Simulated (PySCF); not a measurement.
# Telling isomers of C5H7N apart by NMR

[PySCF 2.14.0 with density-fitted response routines: J couplings at B3LYP/pcJ-1 (spin–dipole term left out of most H,H and C,H couplings); σ from GIAO-PBE0/pcSseg-1; geometry from GFN2-xTB; relativity neglected; no solvent; rapidly exchanging positions averaged; one computed conformer]

Referencing at the same level of theory: 1H (σ = 31.72 ppm), 13C (σ = 186.93 ppm) vs TMS. Multiplet labels drop J under 1 Hz and among equivalent protons, and merge close values. Unscaled 3J(H,H) run several per cent high. Shifts are as computed. Against solution values, carbons near 30 ppm lie about +3 ppm off and those near 130 ppm about +5 ppm. Of 1211 compounds with measured shifts, 218 miss one by over three times the rms of a fit or turn the order of signals round; such compounds aren't used in these exercises.

(1) Tabulate the signals of `C#CC/C=N\C`, `Cn1cccc1` and their relative energies.

(2) What is the quickest way to tell C#CC/C=N\C from Cn1cccc1?

Results:

(1) 
```tsv
SMILES	carbon types	δC	δH	E rel. (kcal/mol)
C#CC/C=N\C	1×C 2×CH 1×CH2 1×CH3	168.7, 85.8, 76.9, 39.4, 21.4	7.86 (sext, 1H), 3.38 (dt, 3H), 2.94 (tq, 2H), 1.52 (t, 1H)	59.4
Cn1cccc1	4×CH 1×CH3	123.8, 114.5, 36.8	6.54 (m, 2H), 6.35 (m, 2H), 3.75 (s, 3H)	0.0
```

Energies are electronic energies at PBE0/pcSseg-1 on these geometries, without zero-point or thermal terms, each for the one conformer computed, which needn't be the lowest.

(2) Count the carbon signals: 5 against 3. The first has an alkyne carbon (C) at 85.8 ppm, the second an aromatic CH next to a ring nitrogen at 123.8 ppm. Their most deshielded carbons lie at 168.7 and 123.8 ppm. In the proton spectra the most deshielded non-exchanging signals are 7.86 (sext, J = 3.3 Hz, 1H) and 6.54 (m, 2H).

Wall-clock times with 13 atoms in the input: PBE0/pcSseg-1 NMR shielding (2 runs), 11 to 18 s each; B3LYP/pcJ-1 indirect spin-spin coupling (2 runs), 31 to 47 s each. They ran on one thread of Arm Neoverse V1 (where recorded). Each time covers all that its run computed. Some hosts were shared, so the times are rough.
